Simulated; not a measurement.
Mulliken charges of `C=C1CC(=O)O1` from B3LYP/def2-TZVPP (PBE0-D4/def2-TZVP geometry).

```json
{"atom": "C1", "x (Å)": "-0.423", "y (Å)": "-1.699", "z (Å)": "0.331", "charge (e)": "-0.255"}
{"atom": "C2", "x (Å)": "-0.252", "y (Å)": "-0.429", "z (Å)": "0.037", "charge (e)": "0.168"}
{"atom": "C3", "x (Å)": "0.811", "y (Å)": "0.628", "z (Å)": "0.086", "charge (e)": "-0.150"}
{"atom": "C4", "x (Å)": "-0.293", "y (Å)": "1.490", "z (Å)": "-0.502", "charge (e)": "0.247"}
{"atom": "O5", "x (Å)": "-0.471", "y (Å)": "2.598", "z (Å)": "-0.863", "charge (e)": "-0.222"}
{"atom": "O6", "x (Å)": "-1.202", "y (Å)": "0.444", "z (Å)": "-0.505", "charge (e)": "-0.231"}
{"atom": "H7", "x (Å)": "0.394", "y (Å)": "-2.270", "z (Å)": "0.749", "charge (e)": "0.109"}
{"atom": "H8", "x (Å)": "-1.374", "y (Å)": "-2.187", "z (Å)": "0.162", "charge (e)": "0.118"}
{"atom": "H9", "x (Å)": "1.143", "y (Å)": "0.939", "z (Å)": "1.077", "charge (e)": "0.108"}
{"atom": "H10", "x (Å)": "1.669", "y (Å)": "0.487", "z (Å)": "-0.571", "charge (e)": "0.108"}
```

**Question.** By hand: the dipole of these point charges (1 e Å = 4.8032 D).

**Answer.** Σ q r = (0.438, -0.396, 0.249) e Å, of length 0.641 e Å = 3.08 D.

**Question.** How does the dipole of the full density compare? (Estimate.)

**Answer.** The program gave: (0.460, -0.498, 0.284) e Å, 3.53 D; the point charges give 0.87 times that, at 5° from its direction.

Point charges leave out the atoms' own dipoles, such as those of lone pairs, and Mulliken's split depends on the basis, so the close match here is no proof of good charges.

B3LYP here is the variant with VWN-RPA as its local correlation; programs differ in this.

Wall times of runs on this molecule (10 atoms): PBE0-D4/def2-TZVPP single point, 2.5 s; PBE0-D4/def2-TZVP relaxation, 25 s; PBE0-D4/def2-TZVP vibrational analysis, 2.5 min. They ran on 4 threads of Arm Neoverse V1. The hosts were shared, and the program was a development build.
